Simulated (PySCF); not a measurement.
Geometries of 3 isomers of C3H4N2S, from PBE0-D3(BJ)/def2-SVP geometry optimisation, gas phase (PySCF). One conformer each, no zero-point energy, no frequencies.

Problem. Which isomer lies lowest at this level?
A.
```xyz
10
angstrom
N     -1.647   -0.101   -0.193
C     -0.285    0.083   -0.037
C      0.622   -0.970    0.317
N      1.894   -0.666    0.376
S      2.101    0.928   -0.001
C      0.432    1.242   -0.246
H     -2.043   -0.845    0.367
H     -2.207    0.741   -0.146
H      0.310   -1.997    0.534
H      0.055    2.224   -0.530
```
B.
```xyz
10
angstrom
N      2.078   -0.001   -0.037
C      0.726   -0.029    0.146
N      0.002    1.023    0.388
C     -1.323    0.692    0.461
C     -1.633   -0.623    0.285
S     -0.180   -1.522   -0.010
H      2.603   -0.841    0.163
H      2.515    0.863    0.263
H     -2.059    1.473    0.661
H     -2.604   -1.112    0.312
```
C.
```xyz
10
angstrom
N      0.652   -0.817    2.313
C      0.760   -0.605    1.180
C      0.807   -0.301   -0.243
C     -0.465    0.324   -0.808
N     -1.470    0.481    0.057
S     -0.529    0.746   -2.397
H      1.016   -1.220   -0.812
H      1.643    0.384   -0.449
H     -2.331    0.896   -0.278
H     -1.390    0.218    1.034
```

Solution. B. That is `NC1=NC=CS1`, 10.1 kcal/mol below the next.

```
    SMILES                 atoms numbered as above      E (Eh)  relative (kcal/mol)  relative (kJ/mol)  dipole (D)
  Nc1nccs1    [NH2:1][c:2]1[n:3][cH:4][cH:5][s:6]1  -623.73831                  0.0                0.0        1.85
N#CCC(N)=S  [N:1]#[C:2][CH2:3][C:4]([NH2:5])=[S:6]  -623.72217                 10.1               42.4        1.02
  Nc1cnsc1    [NH2:1][c:2]1[cH:3][n:4][s:5][cH:6]1  -623.71892                 12.2               50.9        3.69
```

Cost: 3 timed runs behind this (PBE0-D3(BJ)/def2-SVP geometry optimisation; inputs of 10 atoms) took 19 to 95 s of wall time each, on one thread of Arm Neoverse V1 (where recorded). Some hosts were shared with other jobs, which can slow a run.
